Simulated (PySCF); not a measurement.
Static response to an electric field

Compound: C4H8P2.
Structure used (GFN2-xTB), in Å, numbered top down from 1:
```
atom  x, y, z in Å
P1     1.7050    0.4751    1.3080
P2     1.0053    0.3839   -0.7496
C3    -0.6364    1.2262   -0.4438
C4    -1.5293    0.1806    0.1471
C5    -1.1158   -1.0709    0.0602
C6     0.1987   -1.2986   -0.6179
H7     2.9030   -0.1657    0.9943
H8     2.2757    1.7341    1.1237
H9    -0.5103    2.0918    0.2131
H10   -1.0451    1.5920   -1.3921
H11   -2.4675    0.4796    0.5876
H12   -1.6748   -1.9204    0.4198
H13    0.0510   -1.7151   -1.6202
H14    0.8398   -1.9932   -0.0672
```

Level: B3LYP/def2-SVPD (PySCF), static field, nuclei fixed, core orbitals frozen in the response. The polarisability tensor in these axes (au):

```
x   100.30   1.39   7.53
y     1.39  94.87   2.68
z     7.53   2.68  92.20
```

Task: Give the principal values, the mean and the anisotropy Δα = √{½[(α1 − α2)² + (α2 − α3)² + (α1 − α3)²]}.

Result: Principal values 87.35, 94.59 and 105.43 au; mean 95.79 au = 14.19 Å³ = 15.79 × 10⁻⁴⁰ C²·m²/J; Δα = 15.76 au (16 % of the mean).

Task: What is the dipole moment, and where does it point?

Result: (-0.83, -0.27, -0.15) D, 0.89 D in size, pointing from the negative to the positive side. Measured along this direction, the outermost atoms are H8 and H7 at the negative end and H12 and H11 at the positive end.

Task: Find the Langevin capture rate constant for NO+ (29.998 u) meeting this molecule (118.010 u), k = 2.342 × 10⁻⁹ cm³/s × √(α in Å³ / reduced mass in u).

Result: The reduced mass is 23.92 u, so k = 1.80 × 10⁻⁹ cm³/s. The formula leaves out the permanent dipole, which adds to the capture rate.

Task: What depolarisation ratio follows for Rayleigh scattering of linearly polarised light, taking the static tensor?

Result: ρ = 3Δα²/(45ᾱ² + 4Δα²) = 745.4/(412911 + 993.8) = 0.0018.

Task: Directions of the eigenvectors, and the extent of the frame along each?

Result: Largest value along (0.82, 0.24, 0.52), where the nuclei span 4.49 Å; middle along (-0.32, 0.95, 0.07), 4.31 Å; least along (-0.47, -0.22, 0.85), 2.77 Å. The response follows the extents in order.

Task: In TDDFT the mean static polarisability is Σ f/ω² over all singlet excitations (ω in hartree). How much of it do the 8 lowest give? Their energies (eV) and oscillator strengths: 5.13, 0.0023; 5.29, 0.1051; 5.78, 0.0168; 5.91, 0.0746; 6.00, 0.0003; 6.07, 0.0235; 6.35, 0.0217; 6.39, 0.0024.

Result: They add up to 5.71 au, 6.0 % of the 95.79 au; the largest single term is 2.78 au, from the state at 5.29 eV. Terms in order: 0.06, 2.78, 0.37, 1.58, 0.01, 0.47, 0.40, 0.04 au. Higher excitations give the rest. The strengths listed sum to 0.247.

Task: Orientational against electronic polarisability at 500 K (dilute gas, rigid molecules)?

Result: In Gaussian units μ²/3kT = 3.79 Å³ against 14.19 Å³, a ratio of 0.27; the Debye molar polarisation (4π/3)N_A(α + μ²/3kT) is 45.4 cm³/mol, leaving out the vibrational part.

One conformer (not necessarily the lowest) at the GFN2-xTB geometry, without solvent, vibrations or thermal averaging.

The run behind these numbers computed excited states as well. Rough CPU time on one thread of a shared machine: about 60 s.

Cost: the TDDFT B3LYP/def2-SVPD run behind this (14 atoms in its input) needed 62 s (wall time) on one thread (processor not recorded).
